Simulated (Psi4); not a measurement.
# HF/STO-3G run of AlH3S (SMILES [AlH2][SH])

What is the energy change on altering one bond length of AlH3S at HF/STO-3G? 

Program for the calculation: Psi4 1.11.

3 further runs of the same task are left out: 1 that didn't finish, 2 set aside as unsound or not needed. Runs told in other sessions of the task aren't counted.

## 1. The molecule

AlH3S: 5 atoms, total charge 0, spin state singlet. As SMILES, `[AlH2][SH]`. The shape is that of a PBE0-D4/def2-TZVP optimisation.

Bond lengths: Al1–S2 2.181 Å, Al1–H3 1.579 Å, Al1–H4 1.581 Å, S2–H5 1.344 Å. Angles: Al1–S2–H5 93.7°, S2–Al1–H3 116.5°, S2–Al1–H4 118.9°, H3–Al1–H4 124.6°.

## 2. The energy at HF/STO-3G

calc.py reads:

```python
import psi4

psi4.set_memory('1600 MB')
psi4.set_num_threads(1)
psi4.core.set_output_file('alh3s.out', False)

geom = psi4.geometry("""
0 1
Al    -1.16426027    -0.12132042    -0.34336324
S      2.13368977    -0.64836503     2.07227367
H     -3.74487026    -1.22851095     0.66348284
H     -0.83355819     1.31524938    -2.94116974
H      3.70329629     0.54386318     0.47054181
units bohr
symmetry c1
no_reorient
no_com
""")

psi4.set_options({
    'basis': 'STO-3G',
    'puream': True,
    'e_convergence': 1e-09,
    'd_convergence': 1e-08,
    'scf_type': 'pk',
})

energy_value = psi4.energy('hf', molecule=geom)
print(f'hf energy: {energy_value:.10f} Eh')
```

Command:

```bash
$ python calc.py
```

alh3s.out:

```text
[...]
  Running in c1 symmetry.
[...]
  Nuclear repulsion =   73.814899680884807
[...]
  Multiplicity = 1
[...]
  Nalpha       = 16
  Nbeta        = 16
[...]
    Number of basis functions: 21
[...]
   @RHF iter   1:  -633.88606058331402   -1.78045e+00   1.17656e-02 ADIIS/DIIS
[...]
   @RHF iter   9:  -633.94538950459787   -4.54747e-13   4.09164e-09 DIIS
[...]
    Orbital Energies [Eh]
    ---------------------
    Doubly Occupied:
       1A    -90.646946     2A    -57.810447     3A     -8.563776
       4A     -6.195612     5A     -6.193716     6A     -6.191250
       7A     -4.739238     8A     -2.967100     9A     -2.966556
      10A     -2.965213    11A     -0.841050    12A     -0.497369
      13A     -0.418675    14A     -0.349904    15A     -0.283937
      16A     -0.245114
[...]
  @RHF Final Energy:  -633.94538950459787
   => Energetics <=
    Nuclear Repulsion Energy =             73.8148996808848068
    One-Electron Energy =               -1031.7687705011023809
    Two-Electron Energy =                 324.0084813156197470
    Total Energy =                       -633.9453895045978697
[...]
 Multipole Moments:
 ------------------------------------------------------------------------------------
     Multipole            Electronic (a.u.)      Nuclear  (a.u.)        Total (a.u.)
 ------------------------------------------------------------------------------------
 L = 1.  Multiply by 2.5417464519 to convert [e a0] to [Debye]
 Dipole X            :        -18.4208373           18.1285207           -0.2923166
 Dipole Y            :         11.5085313          -11.3204043            0.1881270
 Dipole Z            :        -27.3690502           26.8855115           -0.4835387
 Magnitude           :                                                    0.5955253
[...]
```

On the terminal:

```text
hf energy: -633.9453895046 Eh
```

Run time: 1.7 s. Hardware: 1 thread of AMD EPYC 7R32 (Zen 2), shared host; peak memory 0.18 GiB.

## 3. The distorted shape at the same level

alh3s.xyz reads:

```xyz
5
AlH3S
Al     1.022579     0.638862    -0.821044
S      2.767779     0.359962     0.457256
H     -1.981700    -0.650100     0.351100
H      1.197579     1.399062    -2.195744
H      3.598379     0.990862    -0.390344
```

run_ase.py reads:

```python
import numpy as np
from ase.calculators.psi4 import Psi4
from ase.io import read

atoms = read('alh3s.xyz')
calc = Psi4(atoms=atoms, method='hf', basis='STO-3G', memory='1600MB', num_threads=1, charge=0, multiplicity=1, label='alh3s', reference='rhf')
calc.psi4.set_options({'puream': True, 'e_convergence': 1e-09, 'd_convergence': 1e-08, 'scf_type': 'pk'})
atoms.calc = calc

print(f'energy: {atoms.get_potential_energy():.6f} eV')
```

Command:

```bash
$ python run_ase.py
```

alh3s.dat:

```text
[...]
  Running in c1 symmetry.
[...]
  Nuclear repulsion =   70.433047512402766
[...]
  Multiplicity = 1
[...]
  Nalpha       = 16
  Nbeta        = 16
[...]
    Number of basis functions: 21
[...]
   @RHF iter   1:  -633.40130471151519   -1.41423e+00   1.45872e-02 DIIS/ADIIS
[...]
   @RHF iter  12:  -633.61203492702043   -6.82121e-12   3.56080e-09 DIIS
[...]
    Orbital Energies [Eh]
    ---------------------
    Doubly Occupied:
       1A    -90.686039     2A    -57.842148     3A     -8.600860
       4A     -6.232586     5A     -6.230738     6A     -6.228055
       7A     -4.776513     8A     -3.001548     9A     -3.000197
      10A     -2.999924    11A     -0.870003    12A     -0.492095
      13A     -0.445706    14A     -0.315241    15A     -0.273615
      16A     -0.096755
[...]
  @RHF Final Energy:  -633.61203492702043
   => Energetics <=
    Nuclear Repulsion Energy =             70.4330475124027657
    One-Electron Energy =               -1023.9061163187543571
    Two-Electron Energy =                 319.8610338793312167
    Total Energy =                       -633.6120349270204315
[...]
 Multipole Moments:
 ------------------------------------------------------------------------------------
     Multipole            Electronic (a.u.)      Nuclear  (a.u.)        Total (a.u.)
 ------------------------------------------------------------------------------------
 L = 1.  Multiply by 2.5417464519 to convert [e a0] to [Debye]
 Dipole X            :          2.8966293           -1.9045003            0.9921290
 Dipole Y            :          0.5750443            0.1074264            0.6824708
 Dipole Z            :          0.1433410           -1.0199107           -0.8765697
 Magnitude           :                                                    1.4894498
[...]
```

On the terminal:

```text
energy: -17241.461672 eV
```

Run time: 1.9 s. Hardware: 1 thread of AMD EPYC 7R32 (Zen 2), shared host; peak memory 0.19 GiB.

## 4. Summary of results

At HF/STO-3G:

```
                                                          quantity          value
                                         first shape: total energy  -633.94539 Eh
                                        first shape: dipole moment         1.51 D
                                          first shape: HOMO energy       -6.67 eV
                                          first shape: LUMO energy        8.61 eV
                                        first shape: HOMO–LUMO gap       15.28 eV
                                     distorted shape: total energy  -633.61203 Eh
                                    distorted shape: dipole moment         3.79 D
                                      distorted shape: HOMO energy       -2.63 eV
                                      distorted shape: LUMO energy        2.99 eV
                                    distorted shape: HOMO–LUMO gap        5.62 eV
energy change with the Al1–H3 bond stretched from 1.579 to 3.473 Å       9.071 eV
```

In words: One bond (distorted shape) is far stretched, which a spin-restricted single reference describes badly; a broken-symmetry solution may lie lower. With the Al1–H3 bond stretched from 1.579 to 3.473 Å the energy rises by 9.07 eV (209 kcal/mol). The first shape isn't relaxed at this level, so the change isn't measured from a minimum. A restricted reference can't describe the breaking bond well at this length. The minimal basis adds a large error of its own.
